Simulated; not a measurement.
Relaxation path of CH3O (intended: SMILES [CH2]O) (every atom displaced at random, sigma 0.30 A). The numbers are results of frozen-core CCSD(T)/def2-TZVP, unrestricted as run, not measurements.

```xyz
5

C     -0.1795    -0.1684    -0.2119
O      0.4923    -0.7896    -0.0156
H     -0.6468    -0.6732     0.0918
H     -1.0016     1.0701    -0.3702
H      1.3356     0.5611     0.5059
```
Charge 0, spin multiplicity 2.

Energy above the end point at the optimiser's evaluations (trial steps that it rejected included):

```csv
evaluation,kcal/mol
1,380.35
7,1.49
14,0.04
20,0.02
27,0.01
33,0.01
40,0.13
46,0.01
53,0.00
59,0.00
66,0.00
72,0.00
```

Distances along the way (Å):

```tsv
evaluation	H4–H5	O2–H5
1	2.55	1.68
15	4.15	3.55
29	4.20	3.73
43	3.98	3.69
57	3.77	3.63
72	3.68	3.74
```

Outcome: it ends as separated CH2O + H (closest contact H4···H5 3.7 Å); very flat minimum (lowest mode 10 cm⁻¹; its symmetry is not resolved). Which piece holds the spin is not read from the run. Distances between the pieces and their soft modes are only loosely converged. Another start of this set ends 31.3 kcal/mol lower at this level (the intended structure, SMILES [CH2]O; C1). <S²> of the reference = 0.75.
